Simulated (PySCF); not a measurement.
From one molecule to another.

First species: maleonitrile, C₄H₂N₂.
Numbering: `[N:1]#[C:2]/[CH:3]=[CH:4]\[C:5]#[N:6]` (hydrogens: H7 on C3; H8 on C4)

Structure used (GFN2-xTB), in Å, numbered top down from 1:
```
atom  x, y, z in Å
N1     1.9904    1.6068    0.4150
C2     1.4009    0.6488    0.1961
C3     0.7052   -0.5461   -0.0762
C4    -0.6319   -0.6168   -0.1330
C5    -1.4690    0.4975    0.0755
N6    -2.1712    1.3879    0.2405
H7     1.3228   -1.4194   -0.2409
H8    -1.1381   -1.5493   -0.3461
```

Second species: C7H8O2.
Cartesian coordinates in Å at the GFN2-xTB level; atoms count from 1:
```
atom  x, y, z in Å
C1     3.199    0.487   -0.235
C2     2.006    0.398   -0.241
C3     0.562    0.264   -0.232
C4     0.121   -1.076    0.363
C5    -1.398   -1.157    0.282
C6    -2.130    0.106    0.704
O7    -3.309    0.102    0.937
O8    -1.469    1.267    0.757
C9    -0.059    1.368    0.626
H10    4.245    0.571   -0.241
H11    0.191    0.348   -1.261
H12    0.453   -1.134    1.402
H13    0.574   -1.907   -0.181
H14   -1.788   -1.977    0.886
H15   -1.709   -1.347   -0.751
H16    0.123    2.355    0.193
H17    0.383    1.344    1.631
```

Levels: wB97X-D/def2-SVPD for HOMO energy, LUMO energy, HOMO–LUMO gap and static isotropic polarisability; TDDFT wB97X-D/def2-SVPD for lowest singlet excitation; TDA wB97X-D/def2-SVPD for lowest triplet excitation (Tamm–Dancoff). Geometries: GFN2-xTB. Each species is one conformer at its optimised geometry, gas phase, non-relativistic unless stated. Electronic properties by PySCF.

```tsv
property	column X	column Y
HOMO energy	-10.71 eV	-9.80 eV
LUMO energy	-1.40 eV	1.67 eV
HOMO–LUMO gap	9.31 eV	11.47 eV
lowest singlet excitation	5.57 eV	5.65 eV
lowest triplet excitation (Tamm–Dancoff)	3.24 eV	5.18 eV
static isotropic polarisability	56.3 au	83.8 au
```

Q: Which column belongs to which species?

A: Column X is the first species and column Y the second. The first has 8 atoms and 40 electrons, the second 17 and 66.

Q: How does each property change from the first species to the second?

A: HOMO energy +0.91 eV; LUMO energy +3.07 eV; HOMO–LUMO gap +2.16 eV; lowest singlet excitation +0.08 eV; lowest triplet excitation (Tamm–Dancoff) +1.94 eV; static isotropic polarisability +27.5 au.

On the first: S1 lies 3.74 eV below the HOMO–LUMO gap; its leading configuration is HOMO→LUMO, weight 0.94. The 8 singlets span 5.57 to 7.70 eV, and their oscillator strengths add up to 0.42.

On the second: The vertical singlet–triplet gap S1 − T1 is 0.47 eV (TDDFT singlet less Tamm–Dancoff triplet; S1: HOMO→LUMO, weight 0.67; T1: HOMO→LUMO, weight 0.65). The polarisability is 12.42 Å³ as a volume (1 au = 0.148185 Å³), or 1.27 au for each of the 66 electrons.

Of two timed runs behind this (TDDFT wB97X-D/def2-SVPD; inputs of 8 to 17 atoms), the shorter needed 15 s of wall time and the longer 60 s, on one thread of Arm Neoverse V1 (where recorded). Some hosts were shared with other jobs.
